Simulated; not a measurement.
# CH3FO (SMILES OCF) at HF/STO-3G

What is the vertical electron affinity of CH3FO at HF/STO-3G? 

The results are computed with an electronic-structure code.

42 further runs of the same task are left out: 42 set aside as unsound or not needed. Runs told in other sessions of the task aren't counted.

**1. The structure to begin with**

CH3FO has 6 atoms, charge 0, and is taken as a singlet. SMILES: `OCF`. The shape is that of a PBE0-D4/def2-TZVP optimisation. This is one conformer, not always the lowest.

Bond lengths: O1–C2 1.370 Å, C2–F3 1.381 Å, O1–H4 0.962 Å, C2–H5 1.096 Å, C2–H6 1.091 Å. Angles: O1–C2–F3 111.1°, O1–C2–H5 112.9°, O1–C2–H6 107.4°, F3–C2–H5 106.3°, F3–C2–H6 107.8°, C2–O1–H4 109.3°, H5–C2–H6 111.3°.

**2. The energy at HF/STO-3G**

run.yaml

```yaml
crystal:
  periodic: [false, false, false]
  atoms:
    - {symbol: O, position_ang: [-0.794000, -0.697200, -0.247400]}
    - {symbol: C, position_ang: [0.250200, 0.049000, 0.230800]}
    - {symbol: F, position_ang: [-0.094100, 1.383200, 0.323800]}
    - {symbol: H, position_ang: [-0.928700, -0.495100, -1.178000]}
    - {symbol: H, position_ang: [1.136800, 0.004900, -0.412500]}
    - {symbol: H, position_ang: [0.472100, -0.308800, 1.237300]}
basis:
  gaussian:
    orbitals: STO-3G
hamiltonian:
  xc: hf
accuracy: high
output: {orbitals: {seedname: orbitals}}
```

Command:

```
$ dft run run.yaml --threads 1 --pin off --max-ram 2610MiB --events-out events.jsonl --progress --plain --runs-dir runs
```

The log of the run:

```text
Warning: RAYON_NUM_THREADS=1 ignored (pool sized by the plan → 1); use --threads N
Functional definition: HF
  name "HF"
  exchange = exact_x
  correlation = 0
322 factors; integrals over basis functions are off by at most 3.3e-8 eV
mean field evaluation 1: about -5738.7733 eV, gradient 2.8e1 eV
mean field evaluation 2: about -5738.9329 eV, gradient 2.8e1 eV
mean field evaluation 4: about -5741.6672 eV, gradient 1.6e0 eV
mean field evaluation 8: about -5741.6778 eV, gradient 1.2e-5 eV
mean field -5741.67776127 eV, -211.0027658775 hartree, gradient 2.3e-8 eV, S^2 0.000000; 0 other end points of the search recorded, 0 dependent functions left out
reference -5741.67776127 eV, -211.0027658775 hartree; 13, 13 occupied and 5, 5 virtual orbitals, 322 factors
Total energy: -5741.67776127 eV, -211.0027658775 hartree
```

Run time: 0.08 s. Hardware: 1 thread of Arm Neoverse V2, shared host.

**3. The doublet anion at the same level**

job.yaml

```yaml
crystal:
  periodic: [false, false, false]
  atoms:
    - {symbol: O, position_ang: [-0.794000, -0.697200, -0.247400]}
    - {symbol: C, position_ang: [0.250200, 0.049000, 0.230800]}
    - {symbol: F, position_ang: [-0.094100, 1.383200, 0.323800]}
    - {symbol: H, position_ang: [-0.928700, -0.495100, -1.178000]}
    - {symbol: H, position_ang: [1.136800, 0.004900, -0.412500]}
    - {symbol: H, position_ang: [0.472100, -0.308800, 1.237300]}
basis:
  gaussian:
    orbitals: STO-3G
accuracy: high
total_charge: -1
hamiltonian:
  xc: hf
magnetization:
  spin_polarized: true
  initial_magnetization: 1
output: {orbitals: {seedname: orbitals}}
```

Command:

```
$ dft run job.yaml --threads 1 --pin off --max-ram 2610MiB --events-out events.jsonl --progress --plain --runs-dir runs
```

The log of the run:

```text
Warning: RAYON_NUM_THREADS=1 ignored (pool sized by the plan → 1); use --threads N
[... 4 set-up lines as earlier in the session ...]
322 factors; integrals over basis functions are off by at most 3.3e-8 eV
mean field evaluation 1: about -5722.7693 eV, gradient 2.3e1 eV
mean field evaluation 2: about -5723.0353 eV, gradient 2.3e1 eV
mean field evaluation 4: about -5726.6280 eV, gradient 2.3e0 eV
mean field evaluation 8: about -5726.8824 eV, gradient 2.3e-1 eV
mean field evaluation 16: about -5726.8822 eV, gradient 2.2e-8 eV
mean field evaluation 32: about -5726.8453 eV, gradient 7.5e-1 eV
mean field evaluation 64: about -5726.7920 eV, gradient 8.6e-1 eV
mean field evaluation 96: about -5726.7385 eV, gradient 3.3e-1 eV
mean field evaluation 128: about -5726.8429 eV, gradient 5.8e-1 eV
mean field -5726.88694624 eV, -210.4592134509 hartree, gradient 9.8e-8 eV, S^2 0.765305; 3 other end points of the search recorded, 0 dependent functions left out
reference -5726.88694624 eV, -210.4592134509 hartree; 14, 13 occupied and 4, 5 virtual orbitals, 322 factors
Total energy: -5726.88694624 eV, -210.4592134509 hartree
```

Run time: 0.2 s. Hardware: 1 thread of Arm Neoverse V2, shared host.

**4. Summary of results**

Level: HF/STO-3G.

| quantity | value |
| --- | --- |
| singlet CH3FO: total energy | -211.00277 Eh |
| singlet CH3FO: HOMO energy | -10.37 eV |
| singlet CH3FO: LUMO energy | 15.70 eV |
| singlet CH3FO: HOMO–LUMO gap | 26.07 eV |
| doublet anion: total energy | -210.45921 Eh |
| doublet anion: HOMO energy (highest over α and β) | 13.51 eV |
| doublet anion: LUMO energy (lowest over α and β) | 24.70 eV |
| doublet anion: ⟨S²⟩ | 0.765 |
| vertical electron affinity (to the doublet anion) | -14.791 eV |

In words: The anion lies 14.79 eV (1427 kJ/mol) above the neutral: the electron isn't bound at this level, and such a value depends on the basis. Without diffuse functions anions come out too high. Hartree–Fock misses the correlation that binds many anions. In a minimal basis such a difference can be off by several eV, whatever the method. The HOMO (doublet anion) lies at positive energy, 13.51 eV: the electron is unbound at this level or held by a compact basis; values depend on the basis.
